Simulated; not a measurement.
`CCC(=O)OC` + H₂ → `CCC=O` + CH₃OH at 400 K and 1 bar (hydrogenolysis of a C–O bond).

Isolated molecules relaxed with PBE0-D4/def2-TZVP; ΔE leaves out vibrations. CCSD(T)/CBS is the MP2 limit (def2-TZVPP, def2-QZVPP) plus CCSD(T) − MP2 in def2-TZVPP, frozen cores. This one scheme is used for every species. Each species was taken in one conformer, which may not be the lowest.

```csv
species,CCSD(T)/CBS energy (Eh),H − E (kJ/mol),S (J/(mol·K))
`CCC(=O)OC`,-307.38118,345.9,388.9
H₂,-1.17544,38.0,139.0
`CCC=O`,-192.92825,246.1,321.2
CH₃OH,-115.61712,151.2,252.6
```

H − E and S are ideal-gas, rigid-rotor, harmonic terms from PBE0-D4/def2-TZVP, for one conformer and one mirror image of each species. For small species the MP2-based limit differs from directly extrapolated CCSD(T) by up to some mEh (0.8 for H₂); such offsets cancel only in part. 1 Eh = 2625.50 kJ/mol, R = 8.31446 J/(mol·K).

Question: By hand: ΔE, ΔH, ΔS and ΔG.

Answer: ΔE = (-192.92825) + (-115.61712) − (-307.38118) − (-1.17544) = 0.01125 Eh = 29.5 kJ/mol. Δ(H − E) = 246.1 + 151.2 − 345.9 − 38.0 = 13.4, so ΔH = 42.9 kJ/mol. ΔS = 321.2 + 252.6 − 388.9 − 139.0 = 45.9 J/(mol·K). ΔG = 42.9 − 400 × (45.9)/1000 = 24.5 kJ/mol.

Question: By hand: the equilibrium constant, and the temperature at which ΔG would vanish if ΔH and ΔS stayed fixed.

Answer: log₁₀ K = −ΔG/(RT ln 10) = -3.2. ΔG = 0 at ΔH/ΔS = 935 K.

TΔS isn't small against ΔH here. A doubt of 5 kJ/mol in ΔE shifts log₁₀ K by 0.7 here. Other conformers and mirror images would add mixing entropy, several J/(mol·K) or more a flexible species. Modes under 60 cm⁻¹, often nearly free rotors, make the harmonic entropy too high. These are equilibria of isolated gas molecules and say nothing of rates. Largest T1 diagnostic: 0.013 (customary marks: 0.02 for closed shells, 0.045 for open ones).

Wall-clock times of runs on species here (2 to 14 atoms): PBE0-D4/def2-TZVPP single point (4 runs), 0.05 to 6.5 s each on 2 to 4 threads; CCSD(T)/def2-TZVPP single point (4 runs), 0.1 to 33 s each on 2 to 4 threads, plus one NVIDIA H100 GPU for one of the runs; MP2/def2-QZVPP single point (2 runs), 9 to 14 s each on 2 to 4 threads, plus one NVIDIA H100 GPU for one of the runs; CCSD(T)/def2-QZVPP single point (2 runs), 0.15 to 87 s each on 2 threads. The processor was Arm Neoverse V2 (where recorded). Some hosts and some GPUs were shared, so the times are rough. The program was a development build.
